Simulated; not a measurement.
# Worked energetics: alpha-Al2O3(0001), fully hydroxylated

alpha-Al2O3(0001), fully hydroxylated, 3 oxygen layers, surface cell 8.3 x 8.3 Å, 1x1x1 k points. Computed with PBE-D3(BJ) (plane waves to 420 eV, PAW). The slab states were run without spin polarisation. Energies are electronic; tops by NEB or saddle search, between local minima that need not be the lowest, on an unconverged cell and mesh. A partial Hessian shows a single imaginary mode at the top, within the atoms moved.

Elementary step: H2O attacks the fragment of SiH4 (once exchanged) and H2 forms, starting from the surface left by an earlier step (SiH4 exchanges a ligand with a surface O-H group and H2 forms), after H2 has left.

Total energies of the cell in eV (only differences have meaning):

| state | energy (eV) |
|---|---|
| slab before H2O arrives | -22776.235 |
| free H2O in a box | -599.232 |
| start | -23375.857 |
| top of the barrier | -23374.049 |
| end | -23376.582 |

Q: Work out the barrier, the reaction energy, the back barrier, the adsorption energy, whether reaction or desorption wins, the rate at 523 K and the temperature at which it reaches one per second, for an assumed prefactor of 1e13 per second.

A: Barrier = -23374.049 - (-23375.857) = 1.81 eV. Reaction energy = -23376.582 - (-23375.857) = -0.73 eV. Back barrier = -23374.049 - (-23376.582) = 2.53 eV.
Adsorption energy = -23375.857 - (-22776.235) - (-599.232) = -0.39 eV. Against the free H2O and the slab the top lies at adsorption energy + barrier = +1.42 eV, above the separated reactants, so on energy alone an adsorbed molecule leaves more readily than it reacts.
With equal prefactors, reaction over desorption at 523 K = exp((0.39 - 1.81) / 0.0451) = about 10^-13.7; desorption usually has the larger prefactor, which lowers this ratio.
With an assumed prefactor of 1e13 per second, the rate at 523 K (kT = 0.0451 eV) is 1e13 x exp(-1.81 / 0.0451) = about 10^-4.4 per second, and it reaches one per second at T = 1.81 / (8.617e-5 x ln 1e13) = about 700 K. This rate is for a molecule that stays adsorbed; most leave first. A hydrogen atom moves in this step, so zero-point energy and tunnelling, left out here, usually make it faster, above all at low temperature.
